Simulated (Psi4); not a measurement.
# Two attempts at CClF2 (SMILES F[C](F)Cl)

Aim: the energy of CClF2 at UMP2/heavy-aug-cc-pVDZ (density fitting, density fitting for correlation).

The results are computed with Psi4 1.11.

## Step 1: Starting point

CClF2 has 4 atoms, charge 0, and is taken as a doublet. SMILES: `F[C](F)Cl`. The coordinates come from a PBE0-D4/def2-TZVP relaxation.

Bond lengths: F1–C2 1.315 Å, C2–F3 1.315 Å, C2–Cl4 1.719 Å. Angles: F1–C2–F3 110.6°, F1–C2–Cl4 114.1°, F3–C2–Cl4 114.1°.

## Step 2: First attempt

Input file calc.in:

```
memory 1.6 GB

molecule molecule1 {
  0 2
  F      0.04951082     0.31993063     2.44643944
  C     -0.43577084    -0.35942591     0.10658055
  F      1.08281307    -2.19340511    -0.60206674
  Cl    -0.59148428     2.11876093    -1.98931469
  units bohr
  symmetry c3v
}

set globals {
  reference uhf
  scf_type  df
  mp2_type  df
}

energy('mp2/heavy-aug-cc-pVDZ')
```

Command:

```
$ psi4 -i calc.in -o calc.out -n 1
```

calc.out:

```text
Psi4 1.11 release

RuntimeError:
Fatal Error: PointGroup: Unknown point group name provided.

Printing out the relevant lines from the Psithon --> Python processed input file:
    from psi4.driver.wrapper_database import database, db, DB_RGT, DB_RXN
    from psi4.driver.wrapper_autofrag import auto_fragments
    psi4_io = core.IOManager.shared_object()
    core.set_memory_bytes(1600000000)

--> molecule1 = geometry("""
      0 2
      F      0.04951082     0.31993063     2.44643944
      C     -0.43577084    -0.35942591     0.10658055
      F      1.08281307    -2.19340511    -0.60206674
      Cl    -0.59148428     2.11876093    -1.98931469

!----------------------------------------------------------------------------------!
!                                                                                  !
! Fatal Error: PointGroup: Unknown point group name provided.                      !
!                                                                                  !
!----------------------------------------------------------------------------------!

    Psi4 run time: 0:00:00.00
```

It took 0.77 s on 1 thread of Intel Xeon 6975P-C (Granite Rapids), shared host; peak memory 0.13 GiB.

## Step 3: Diagnosis

The run ended with an error.

The log says `Fatal Error: PointGroup: Unknown point group name provided.`. To mend it: symmetry auto in place of c3v.

## Step 4: Try two

Input file calc.dat:

```
memory 1600 MB

molecule system {
  0 2
  F      0.04951082     0.31993063     2.44643944
  C     -0.43577084    -0.35942591     0.10658055
  F      1.08281307    -2.19340511    -0.60206674
  Cl    -0.59148428     2.11876093    -1.98931469
  units au
}

set globals {
  reference uhf
  scf_type  df
  mp2_type  df
}

energy('mp2/heavy-aug-cc-pVDZ')
print_variables()
```

Command:

```
$ psi4 -i calc.dat -o calc.out -n 1
```

calc.out:

```text
Psi4 1.11 release

   => Loading Basis Set <=

    Name: HEAVY-AUG-CC-PVDZ
    Role: ORBITAL
    Keyword: BASIS

         ---------------------------------------------------------
                                   SCF
                              UHF Reference
                        1 Threads,   1525 MiB Core
         ---------------------------------------------------------

  ==> Geometry <==

    Molecular point group: c1
    Full point group: C1

    Geometry (in Bohr), charge = 0, multiplicity = 2:

[... 96 lines left out ...]
   @DF-UHF iter   3:  -696.21632821047945   -2.32329e-02   4.50322e-04 DIIS/ADIIS
[... 6 lines left out ...]
   @DF-UHF iter  10:  -696.21874529331785   -7.24568e-08   5.96306e-07 DIIS
[... 9 lines left out ...]
   @Spin Contamination Metric:   7.504154258E-03
[... 56 lines left out ...]
    Nuclear Repulsion Energy =            158.0600877133140614
[... 63 lines left out ...]
	 Reference Energy          =    -696.2187453018094629 [Eh]
[... 11 lines left out ...]
	 SCS Opposite-Spin Energy  =      -0.5841602577287109 [Eh]
[... 32 lines left out ...]
  "SCS-MP2 TOTAL ENERGY"                 =>    -696.866240116772
[... 2 lines left out ...]
  Array Variable Map:
  ----------------------------------------------------------------------------
  "CURRENT DIPOLE"                       =>      -0.183669208036 ... -0.120499186465 1 by 3
  "SCF DIPOLE"                           =>      -0.183669208036 ... -0.120499186465 1 by 3
  "SCF TOTAL ENERGIES"                   =>    -695.801936644463 ... -696.218745301809 1 by 16

    Psi4 run time: 0:00:01.49
```

Wall time 2.4 s (1 thread of Intel Xeon 6975P-C (Granite Rapids), shared host); peak memory 0.29 GiB.

## Step 5: Outcome

Level: UMP2/heavy-aug-cc-pVDZ (density fitting, density fitting for correlation).

| quantity | value |
| --- | --- |
| total energy | -696.89555 Eh |
| HOMO energy (Hartree–Fock orbitals) (highest over α and β) | -11.74 eV |
| LUMO energy (Hartree–Fock orbitals) (lowest over α and β) | 1.42 eV |
| correlation energy | -676.8 mEh |
| ⟨S²⟩ | 0.758 |
